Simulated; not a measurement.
A run for the program: R-revPBE/def2-TZVPPD on HF (SMILES F) with ghost functions. Files ending in .json are basis or fitting sets from the Basis Set Exchange.

Input:
```yaml
crystal:
  periodic: [false, false, false]
  atoms:
    - {symbol: F, position_ang: [-0.00194010, -0.04565024, 0.24123662]}
    - {symbol: H, position_ang: [-0.53058077, -0.70195368, -0.14684528]}
basis:
  gaussian:
    orbitals: def2-TZVPPD.json
    ghost_atoms:
      - {symbol: F, position_ang: [-0.14212797, -0.33611991, 2.93754820]}
      - {symbol: H, position_ang: [0.00303350, -0.11431694, 2.04419509]}
hamiltonian:
  xc: {name: revPBE}
scf: {lower_state_search: off}
```

Problem. Give the final energy of this run.

Solution. -100.4610 hartree.
